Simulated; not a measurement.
C2HFO. Charge 0, multiplicity 1. The bonds changed during the relaxation, so this is another structure than the one it started from.

```
atom    x (Å)    y (Å)    z (Å)
  F1  -0.8182  -0.8140   1.1594
  C2  -0.3948  -0.1918   0.0808
  C3   0.5547   0.8311   0.0600
  O4  -0.8814  -0.3226  -1.0148
  H5   1.5397   0.4972  -0.2854
```

Question: Give the diagnostics of a CCSD(T)/def2-TZVPP run (frozen core, the Gaussian-basis code of the program). (An estimate is asked.)

Answer: the program gave: T1 = 0.0286, largest single amplitude 0.100, largest double 0.078, (T) share of the correlation energy 4.3 %, 15 CCSD cycles. The RHF solution is unstable towards an unrestricted one. T1 lies over the customary mark of 0.02 for closed shells.
